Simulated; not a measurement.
## Group exchange: C2H6O + C3H7N → CH5NO + C4H8

Species: C2H6O (dimethyl ether) `COC`, singlet; C3H7N (allylamine) `C=CCN`, singlet; CH5NO `CON`, singlet; C4H8 (1-butene) `C=CCC`, singlet. The partners trade CH3 for NH2: O–CH3 and C–NH2 bonds give way to O–NH2 and C–CH3.

Shapes, held fixed at every level: PBE0-D4/def2-TZVP. Flexible molecules stand in one conformer, not always the lowest. Programs: an electronic-structure code. The zero-point and thermal change to 298 K, harmonic and unscaled (PBE0-D4/def2-TZVP), is -0.9 kJ/mol.

| level | kind | ΔH(298 K) (kJ/mol) | less CCSD(T)/CBS estimate |
| --- | --- | --- | --- |
| HF/def2-TZVPP | Hartree–Fock | +107.3 | +11.4 |
| PBE-D4/def2-TZVPP | GGA | +85.7 | -10.2 |
| B3LYP-D4/def2-TZVPP | global hybrid | +92.1 | -3.8 |
| PBE0-D4/def2-TZVPP | global hybrid | +91.7 | -4.2 |
| wB97X-V/def2-TZVPP | range-separated hybrid | +91.3 | -4.6 |
| CCSD(T)/def2-SVP | coupled cluster or CI | +90.1 | -5.8 |
| CCSD(T)/CBS estimate | coupled cluster or CI | +95.9 | 0.0 |

The highest level, CCSD(T)/CBS estimate, gives ΔH(298 K) = +95.9 kJ/mol; the levels span +85.7 to +107.3. The column of differences is taken from that level and isn't an error. No measured value is set beside it here. The CBS estimate extrapolates MP2 from def2-TZVPP and def2-QZVPP and adds CCSD(T) − MP2 in the triple-zeta set, cores frozen.

Run times: 28 of the runs behind this (inputs of 8 to 12 atoms) took 0.8 s to 1.8 min of wall time each (median 3 s), on 2 to 4 threads of AMD EPYC 7R13 or Arm Neoverse V1 (where recorded), plus one NVIDIA H100 GPU for one of the runs. Some hosts and some GPUs were shared, so the times are rough. The program was a development build.
